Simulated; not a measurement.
A nudged elastic band was laid between two geometries of C2H6Al (9 atoms, charge 0, multiplicity 2).

The calculation used UKS PBE0-D4/cc-pVDZ.

- movable images: 9
- climbing image: yes
- spring: 5.0 eV/Å²
- optimiser: quadratic models (default)
- start path: through a guess of the saddle point
- force threshold: 0.05 eV/Å
- iteration limit: 60
- end points: relaxed

First end point:

```xyz
9
Properties=species:S:1:pos:R:3
C -1.008 0.890 -1.340
Al 0.230 0.668 0.140
C 0.620 -1.108 0.886
H -1.538 0.061 -1.832
H -1.266 1.860 -1.789
H 0.923 1.978 0.746
H 0.134 -1.928 0.335
H 1.707 -1.301 0.899
H 0.287 -1.166 1.938
```

Last end point:

```xyz
9
Properties=species:S:1:pos:R:3
C -1.342 0.674 -1.607
Al 0.152 -0.075 -0.818
C 0.587 -1.226 0.717
H -0.168 1.946 0.424
H -1.651 1.166 -2.540
H 0.518 1.871 0.763
H 0.447 -2.282 0.430
H 1.629 -1.106 1.048
H -0.083 -1.013 1.565
```

Q: What changes between the two ends?

A: Bonds broken: C1–H4, Al2–H6. Bonds formed: H4–H6. C2H6Al becomes C2H4Al + H2.

Q: Give the energies along the band, and the barrier.

A: The run converged. The highest image is number 8 of 0 to 10, 3.22 eV above the first end and 0.20 eV above the last; the last end lies 3.02 eV above the first. The profile has 2 maxima (images 3, 8) with wells between them (image 5): this band takes more than one step, which may be the mechanism or a detour left from its start path. Neighbouring images differ by up to 2.3 eV, so the band resolves the path poorly. A vibrational analysis at the climbing image gives one clearly imaginary mode, 918i cm⁻¹: a first-order saddle point.

```tsv
image	path coordinate (Å)	energy (eV)	C1–H4 (Å)	Al2–H6 (Å)	H4–H6 (Å)
0	0.00	0.00	1.10	1.60	4.05
1	0.95	0.01	1.10	1.60	4.05
2	1.90	0.08	1.10	1.60	3.97
3	2.85	0.16	1.10	1.60	3.73
4	3.80	0.07	1.10	1.60	3.45
5	4.75	0.00	1.10	1.60	3.31
6	5.70	0.15	1.10	1.60	2.92
7	6.65	0.88	1.12	1.62	2.02
8	7.61	3.22	1.72	1.90	0.91
9	8.15	3.06	2.26	2.26	0.78
10	8.69	3.02	2.67	2.53	0.77
```

Q: What is the geometry of the highest image?

A: 
```xyz
9
Properties=species:S:1:pos:R:3
C -1.056 0.899 -1.496
Al 0.305 0.158 -0.509
C 0.665 -1.262 0.795
H -0.632 1.674 -0.025
H -1.501 1.337 -2.396
H 0.128 1.789 0.457
H 0.480 -2.248 0.339
H 1.705 -1.239 1.155
H -0.006 -1.154 1.663
```

Time of the run: 5.2 min on 2 threads of Intel(R) Xeon(R) Platinum 8488C (Sapphire Rapids), with other jobs on the host, peak memory 0.21 GiB.
